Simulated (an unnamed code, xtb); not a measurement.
One start relaxed at several levels (xtb for GFN2-xTB, else the unnamed code in def2-TZVP; correlated levels with the program's default frozen cores; the unnamed code runs restricted): C(O)H2, start shape: pyramidal, angles summing to 284°.

```xyz
4

C      0.1428     0.2651     0.3433
O     -0.1247     0.6202    -0.8599
H     -0.7580    -0.3067     0.4649
H      0.7399    -0.5785     0.0518
```
Charge 0, spin multiplicity 1.

Bonds are judged by distance (1.2 times the sum of covalent radii, 1.32 for bridging hydrogen, 1.5 where pieces are held stiffly; atoms across a flat four-ring of two O, N, S or halogen bridges, and doubly bridged s-block atoms, are not joined).

```json
[
 {"level": "GFN2-xTB", "first stationary point": "minimum", "lowering from it (kcal/mol)": "0.0", "final structure": "same bonds, trigonal planar", "point group": "C2v", "C–O bonds (Å)": "1.192", "C–H bonds (Å)": "1.103", "lowest mode (cm⁻¹)": "1085", "rough cost (core-s, shared machine)": "-"},
 {"level": "HF", "first stationary point": "minimum", "lowering from it (kcal/mol)": "0.0", "final structure": "same bonds, trigonal planar", "point group": "C2v", "C–O bonds (Å)": "1.177", "C–H bonds (Å)": "1.094", "lowest mode (cm⁻¹)": "1338", "rough cost (core-s, shared machine)": "3"},
 {"level": "MP2", "first stationary point": "minimum", "lowering from it (kcal/mol)": "0.0", "final structure": "same bonds, trigonal planar", "point group": "C2v", "C–O bonds (Å)": "1.211", "C–H bonds (Å)": "1.103", "lowest mode (cm⁻¹)": "1204", "rough cost (core-s, shared machine)": "8"},
 {"level": "CCSD(T)", "first stationary point": "minimum", "lowering from it (kcal/mol)": "0.0", "final structure": "same bonds, trigonal planar", "point group": "C2v", "C–O bonds (Å)": "…", "C–H bonds (Å)": "…", "lowest mode (cm⁻¹)": "…", "rough cost (core-s, shared machine)": "70"}
]
```

Task: Estimate the withheld CCSD(T) entries.

Result: 
- CCSD(T), C–O bonds (Å): 1.209
- CCSD(T), C–H bonds (Å): 1.106
- CCSD(T), lowest mode (cm⁻¹): 1188
